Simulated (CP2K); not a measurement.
# MNDO run of CH3FN2 (SMILES [H]/N=C(/N)F)

What is the vertical electron affinity of CH3FN2 at MNDO? Input form: an ASE script.

The calculation is run with CP2K 2026.2.

4 further runs of the same task are left out: 2 that didn't finish, 2 set aside as unsound or not needed.

## (1) Starting point

CH3FN2 has 7 atoms, charge 0, and is taken as a singlet. As SMILES, `[H]/N=C(/N)F`. The shape is that of a PBE0-D4/def2-TZVP optimisation. This is one conformer, not always the lowest.

Bond lengths: N1–C2 1.252 Å, C2–N3 1.356 Å, C2–F4 1.350 Å, N1–H5 1.013 Å, N3–H6 1.005 Å, N3–H7 1.004 Å. Angles: N1–C2–N3 126.2°, N1–C2–F4 124.1°, N3–C2–F4 109.8°, C2–N1–H5 111.7°, C2–N3–H6 115.5°, C2–N3–H7 117.5°, H6–N3–H7 117.2°.

## (2) Energy and forces at MNDO

File calc.py:

```python
import numpy as np
from ase import Atoms
from ase.calculators.cp2k import CP2K

atoms = Atoms(['N', 'C', 'N', 'F', 'H', 'H', 'H'],
              positions=[(-0.840100, 1.050100, -0.309600),
                         (-0.251200, -0.045500, -0.170400),
                         (0.778100, -0.298500, 0.674700),
                         (-0.590100, -1.174800, -0.827900),
                         (-1.621000, 0.976300, -0.951000),
                         (1.221200, 0.511600, 1.070800),
                         (1.364500, -1.087200, 0.467700)])
atoms.set_cell([13.0, 12.2, 12.0])
atoms.center()
inp = """
&FORCE_EVAL
 METHOD QS
 &DFT
  &QS
   METHOD MNDO
   EPS_DEFAULT 1.0E-10
   &SE
    &COULOMB
     CUTOFF [angstrom] 50
     RC_RANGE [angstrom] 0
    &END COULOMB
    &EXCHANGE
     CUTOFF [angstrom] 50
     RC_RANGE [angstrom] 0
    &END EXCHANGE
   &END SE
  &END QS
  &POISSON
   PERIODIC NONE
   POISSON_SOLVER ANALYTIC
  &END POISSON
  &SCF
   SCF_GUESS ATOMIC
   EPS_SCF 1.0E-06
   MAX_SCF 150
   ADDED_MOS 2
   &DIAGONALIZATION
    ALGORITHM STANDARD
   &END DIAGONALIZATION
   &MIXING
    METHOD DIRECT_P_MIXING
    ALPHA 0.4
   &END MIXING
  &END SCF
  &PRINT
   &MOMENTS
    PERIODIC F
    REFERENCE COM
    MAX_MOMENT 1
   &END MOMENTS
   &MO ON
    ENERGIES T
    OCCUPATION_NUMBERS T
    NDIGITS 6
    &EACH
     QS_SCF 0
    &END EACH
    ADD_LAST NUMERIC
   &END MO
   &HIRSHFELD OFF
   &END HIRSHFELD
  &END PRINT
 &END DFT
 &SUBSYS
 &END SUBSYS
&END FORCE_EVAL
"""
cp2k = CP2K(command="cp2k.psmp -s", label="job", inp=inp, basis_set=None, basis_set_file=None, potential_file=None, pseudo_potential=None, xc=None, cutoff=None, max_scf=None, charge=None, uks=False,
            force_eval_method=None, print_level="LOW", poisson_solver=None, stress_tensor=False)
atoms.calc = cp2k
e = atoms.get_potential_energy()
f = atoms.get_forces()
print(f"energy = {e:.6f} eV")
print("forces (eV/angstrom):")
for s, v in zip(atoms.get_chemical_symbols(), f):
    print(f"{s:2s} {v[0]:10.5f} {v[1]:10.5f} {v[2]:10.5f}")
```

Started as:

```bash
OMP_NUM_THREADS=1 python calc.py
```

Output:

```text
energy = -1064.116350 eV
forces (eV/angstrom):
N    -2.49056    3.54374   -0.90926
C     0.13422   -4.64631   -1.74361
N     2.00147   -0.00629    2.24542
F    -0.23953    0.50822    0.01397
H     0.01459    0.60112    0.24526
H     0.32427   -0.38118   -0.03025
H     0.25555    0.38070    0.17845
```

job.out, shortened:

```text
CP2K| version string:                                       CP2K version 2026.2
[...]
 GLOBAL| Method name                                                        CP2K
[...]
 GLOBAL| Run type                                                   ENERGY_FORCE
[...]
 *** WARNING in qs_kind_types.F:2264 :: Information provided in the input ***
 *** file regarding BASIS for KIND <N> will be ignored!                   ***
 *** WARNING in qs_kind_types.F:2264 :: Information provided in the input ***
 *** file regarding BASIS for KIND <C> will be ignored!                   ***
 *** WARNING in qs_kind_types.F:2264 :: Information provided in the input ***
 *** file regarding BASIS for KIND <F> will be ignored!                   ***
 *** WARNING in qs_kind_types.F:2264 :: Information provided in the input ***
 *** file regarding BASIS for KIND <H> will be ignored!                   ***
[...]
  *** SCF run converged in    15 steps ***
[...]
 SE_DIPOLE| Moment [Debye]         -1.83443907       0.55075613       0.01305457
 SE_DIPOLE| Derivative [a.u.]       0.00000000       0.00000000       0.00000000
 ENERGY| Total FORCE_EVAL ( QS ) energy [hartree]            -39.105558030042225
[...]
```

It took 0.83 s on 1 thread of Arm Neoverse V1, shared host.

## (3) The doublet anion, same level

File run.py:

```python
import numpy as np
from ase import Atoms
from ase.calculators.cp2k import CP2K

atoms = Atoms(['N', 'C', 'N', 'F', 'H', 'H', 'H'],
              positions=[(-0.840100, 1.050100, -0.309600),
                         (-0.251200, -0.045500, -0.170400),
                         (0.778100, -0.298500, 0.674700),
                         (-0.590100, -1.174800, -0.827900),
                         (-1.621000, 0.976300, -0.951000),
                         (1.221200, 0.511600, 1.070800),
                         (1.364500, -1.087200, 0.467700)])
atoms.set_cell([13.0, 12.2, 12.0])
atoms.center()
cp2k_input = """
&FORCE_EVAL
 METHOD QUICKSTEP
 &DFT
  CHARGE -1
  MULTIPLICITY 2
  LSD T
  &QS
   METHOD MNDO
   EPS_DEFAULT 1.0E-10
   &SE
    &COULOMB
     CUTOFF [angstrom] 50
     RC_RANGE [angstrom] 0
    &END COULOMB
    &EXCHANGE
     CUTOFF [angstrom] 50
     RC_RANGE [angstrom] 0
    &END EXCHANGE
   &END SE
  &END QS
  &POISSON
   PERIODIC NONE
   POISSON_SOLVER ANALYTIC
  &END POISSON
  &SCF
   SCF_GUESS ATOMIC
   EPS_SCF 1.0E-06
   MAX_SCF 30
   &OT ON
    MINIMIZER CG
    PRECONDITIONER FULL_ALL
   &END OT
   &OUTER_SCF
    EPS_SCF 1.0E-06
    MAX_SCF 10
   &END OUTER_SCF
  &END SCF
  &PRINT
   &MOMENTS
    PERIODIC F
    REFERENCE COM
    MAX_MOMENT 1
   &END MOMENTS
   &MO_CUBES
    NLUMO 1
    NHOMO -1
    WRITE_CUBE F
   &END MO_CUBES
   &HIRSHFELD OFF
   &END HIRSHFELD
  &END PRINT
 &END DFT
 &SUBSYS
 &END SUBSYS
&END FORCE_EVAL
"""
calculator = CP2K(command="cp2k.psmp -s", label="run", inp=cp2k_input, basis_set=None, basis_set_file=None, potential_file=None, pseudo_potential=None, xc=None, cutoff=None, max_scf=None, charge=None, uks=False,
            force_eval_method=None, print_level="LOW", poisson_solver=None, stress_tensor=False)
atoms.calc = calculator
e = atoms.get_potential_energy()
f = atoms.get_forces()
print(f"energy = {e:.6f} eV")
print("forces (eV/angstrom):")
for s, v in zip(atoms.get_chemical_symbols(), f):
    print(f"{s:2s} {v[0]:10.5f} {v[1]:10.5f} {v[2]:10.5f}")
```

Started as:

```bash
OMP_NUM_THREADS=1 python run.py
```

Output:

```text
energy = -1063.332089 eV
forces (eV/angstrom):
N    -4.49049    8.41795   -1.29279
C     1.06768   -7.61403   -1.75513
N     2.38334   -0.91062    4.62957
F    -0.38415   -0.51881   -0.60860
H     0.15918    0.22088    0.11144
H     0.57292   -0.27989   -0.64198
H     0.69152    0.68452   -0.44250
```

run.out, shortened:

```text
CP2K| version string:                                       CP2K version 2026.2
[...]
 GLOBAL| Method name                                                        CP2K
[...]
 GLOBAL| Run type                                                   ENERGY_FORCE
[...]
 *** WARNING in qs_kind_types.F:2264 :: Information provided in the input ***
 *** file regarding BASIS for KIND <N> will be ignored!                   ***
 *** WARNING in qs_kind_types.F:2264 :: Information provided in the input ***
 *** file regarding BASIS for KIND <C> will be ignored!                   ***
 *** WARNING in qs_kind_types.F:2264 :: Information provided in the input ***
 *** file regarding BASIS for KIND <F> will be ignored!                   ***
 *** WARNING in qs_kind_types.F:2264 :: Information provided in the input ***
 *** file regarding BASIS for KIND <H> will be ignored!                   ***
[...]
  *** SCF run converged in     6 steps ***
[...]
 SE_DIPOLE| Moment [Debye]         -2.24122108       2.29658298       0.37991643
 SE_DIPOLE| Derivative [a.u.]       0.00000000       0.00000000       0.00000000
 *** WARNING in qs_scf_post_se.F:140 :: Printing of MO cube files not ***
 *** implemented for Semi-Empirical method.                           ***
 ENERGY| Total FORCE_EVAL ( QS ) energy [hartree]            -39.076736967057855
[...]
```

Wall time 1.6 s (1 thread of Arm Neoverse V1, shared host).

## (4) Outcome

Level: MNDO.

| quantity | value |
| --- | --- |
| singlet CH3FN2: total energy | -39.10556 Eh |
| singlet CH3FN2: dipole moment | 1.92 D |
| singlet CH3FN2: HOMO energy | -10.60 eV |
| singlet CH3FN2: LUMO energy | 1.09 eV |
| singlet CH3FN2: HOMO–LUMO gap | 11.69 eV |
| singlet CH3FN2: heat of formation | -29.4 kcal/mol |
| doublet anion: total energy | -39.07674 Eh |
| doublet anion: heat of formation | -11.3 kcal/mol |
| vertical electron affinity (to the doublet anion) | -0.784 eV |

**Reading.** The anion lies 0.78 eV (18.1 kcal/mol) above the neutral: the electron isn't bound at this level.
